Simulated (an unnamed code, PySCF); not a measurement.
Atom: Si (charge 0, triplet).

Property: ionisation energy (to the doublet state of charge +1; each state is the SCF solution reached for its spin), in eV. Cores are frozen in the correlated levels unless marked. UHF or UKS for open shells. No spin-orbit coupling. No relativistic terms. CBS marks a two-point X^-3 extrapolation of the correlation energy; Hartree-Fock from the larger set.

| level | program | ionisation energy (eV) |
|---|---|---|
| HF/aug-cc-pVDZ | unnamed code | 7.65 |
| wB97X-V/def2-TZVPD | unnamed code | 8.03 |
| MP2/aug-cc-pV(Q+d)Z | unnamed code | 8.08 |
| MP2/aug-cc-pVQZ | unnamed code | 8.08 |
| MP2/CBS(aug-cc-pV(T+d)Z,aug-cc-pV(Q+d)Z) | unnamed code | 8.10 |
| SCS-MP2/aug-cc-pVTZ | unnamed code | 7.96 |
| SCS-MP2/def2-TZVPPD | unnamed code | 7.96 |
| CCSD/def2-SVPD | unnamed code | 7.98 |
| CCSD(T)/aug-cc-pV(D+d)Z | unnamed code | 8.01 |
| CCSD(T)/CBS(aug-cc-pV(T+d)Z,aug-cc-pV(Q+d)Z) | unnamed code | 8.15 |

For comparison, minus the highest occupied orbital energy (PySCF): 8.19 eV at HF/def2-TZVPD, 5.50 eV at PW6B95/def2-TZVPD, 4.70 eV at TPSS/def2-TZVPD.

The unnamed code is a first-principles code.
